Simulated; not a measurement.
Reaction: CH4O (SMILES CO) → CH3O (SMILES [CH2]O, doublet) + H (doublet) (the C-H bond breaks)
Each species at its own B3LYP-D3(BJ)/def2-TZVP minimum.

Total energies in hartree. UHF or UKS for unpaired electrons; spin-orbit terms are left out. Correlated methods leave the cores frozen. No relativity. For partners of very few electrons the exact lower level stands in for a higher one.

| species | HF/cc-pVTZ | CCSD(T)/cc-pVTZ | HF/cc-pVQZ | CCSD(T)/cc-pVQZ | CCSD(T)/cc-pVDZ | CCSDT(Q)/cc-pVDZ |
|---|---|---|---|---|---|---|
| 1: CH4O (methanol, SMILES CO) | -115.08908 | -115.55073 | -115.09858 | -115.58888 | -115.42014 | -115.42130 |
| 2: CH3O (SMILES [CH2]O, doublet) | -114.46247 | -114.88799 | -114.47189 | -114.92463 | -114.76395 | -114.76519 |
| 3: H (doublet) | -0.49981 | -0.49981 | -0.49995 | -0.49995 | -0.49928 | -0.49928 |

Task: Work out the bond dissociation energy (enthalpy at 298 K, B3LYP-D3(BJ) rigid-rotor harmonic-oscillator terms) in kcal/mol: take Hartree-Fock from cc-pVQZ, extrapolate the CCSD(T) correlation energy as X^-3 (X = 3, 4), and add CCSDT(Q) - CCSD(T) in cc-pVDZ. The further terms named in the bracket sum to -0.01155 hartree. 1 hartree = 627.51 kcal/mol.

Result: 
Species 1: correlation (64·(-0.49030) - 27·(-0.46165))/37 = -0.51121; step -0.00116; E1 = -115.09858 + (-0.51121) + (-0.00116) = -115.61095
Species 2: correlation (64·(-0.45274) - 27·(-0.42552))/37 = -0.47260; step -0.00124; E2 = -114.47189 + (-0.47260) + (-0.00124) = -114.94573
Species 3: correlation (64·(0.00000) - 27·(0.00000))/37 = 0.00000; step +0.00000; E3 = -0.49995 + (0.00000) + (+0.00000) = -0.49995
-1·E1 +1·E2 +1·E3 -0.01155 = 0.15372 hartree = 96.5 kcal/mol. From measured enthalpies of formation at 298 K: 96.2 kcal/mol (Active Thermochemical Tables 1.112 (ions: stationary electron), as tabulated in the package chemicals). The calculations leave out spin-orbit terms. The composite differs from it by +0.2 kcal/mol; core, relativistic and spin-orbit terms are not in it.
